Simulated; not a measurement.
The input, for the program:

```yaml
crystal:
  periodic: [false, false, false]
  atoms:
    - {symbol: In, position_ang: [0.000000, 0.000000, 0.000000]}
    - {symbol: H, position_ang: [0.000000, 0.000000, -2.516419]}
    - {symbol: H, position_ang: [0.000000, 0.000000, 2.516419]}
basis:
  gaussian: {orbitals: def2-SVPD}
total_charge: 1
magnetization: {spin_polarized: false}
correlation: {method: bccd_t, electrons: outside_noble_gas}
scf: {lower_state_search: light}
```

```sh
$ dft run in.yaml --threads 1 --pin off --events-out ev --progress --plain --max-ram 2393MiB
```

The program prints:

```
584 factors; integrals over basis functions are off by at most 2.8e-4 eV
mean field evaluation 1: about -5168.0947 eV, gradient 5.1e0 eV
mean field evaluation 2: about -5168.0948 eV, gradient 5.1e0 eV
mean field evaluation 4: about -5168.4690 eV, gradient 5.9e-1 eV
mean field evaluation 8: about -5168.4725 eV, gradient 1.2e-4 eV
mean field evaluation 16: about -5168.4725 eV, gradient 1.4e-7 eV
mean field -5168.47248318 eV, -189.9378604405 hartree, gradient 1.4e-7 eV, S^2 0.000000; 0 other end points of the search recorded, 0 dependent functions left out; unrestricted orbitals would lower it
unrestricted determinant -5170.61657084 eV, -190.0166542086 hartree, S^2 1.0147
9 core orbitals not correlated: weight in the atoms' cores, before any rotation towards them, 1.000 or more for the frozen orbitals, at most 0.000 for the correlated occupied ones
reference -5168.47248318 eV, -189.9378604405 hartree; 2, 2 occupied and 37, 37 virtual orbitals, 584 factors
second order -1.87493991 eV of doubles, -0.00000000 eV of singles
cycle   1  -2.37163008 eV  change   -5.9e-1 eV  update   1.2e-1
cycle   2  -3.04304633 eV  change   -6.7e-1 eV  update   8.5e-2
cycle   3  -3.14814255 eV  change   -1.1e-1 eV  update   4.8e-2
cycle   4  -3.31653349 eV  change   -1.7e-1 eV  update   3.3e-2
cycle   5  -3.33813946 eV  change   -2.2e-2 eV  update   1.7e-2
cycle   6  -3.29190752 eV  change    4.6e-2 eV  update   8.0e-3
cycle   7  -3.31228876 eV  change   -2.0e-2 eV  update   2.9e-3
cycle   8  -3.30415284 eV  change    8.1e-3 eV  update   1.1e-3
cycle   9  -3.30523856 eV  change   -1.1e-3 eV  update   2.5e-4
cycle  10  -3.30510306 eV  change    1.4e-4 eV  update   5.6e-5
cycle  11  -3.30527352 eV  change   -1.7e-4 eV  update   2.5e-5
cycle  12  -3.30528913 eV  change   -1.6e-5 eV  update   3.9e-6
cycle  13  -3.30529792 eV  change   -8.8e-6 eV  update   1.5e-6
cycle  14  -3.30529887 eV  change   -9.5e-7 eV  update   6.4e-7
perturbative correction -0.10940918 eV, -0.0040207132 hartree
WARN: these amplitudes may be one of several solutions (largest doubles amplitude 0.53, level shift 0.70 eV)
Total energy: -5171.88719123 eV, -190.0633486467 hartree
```

Ran on 1 thread of Intel Xeon, shared host: 3.9 s wall, 0.12 GiB peak host memory.
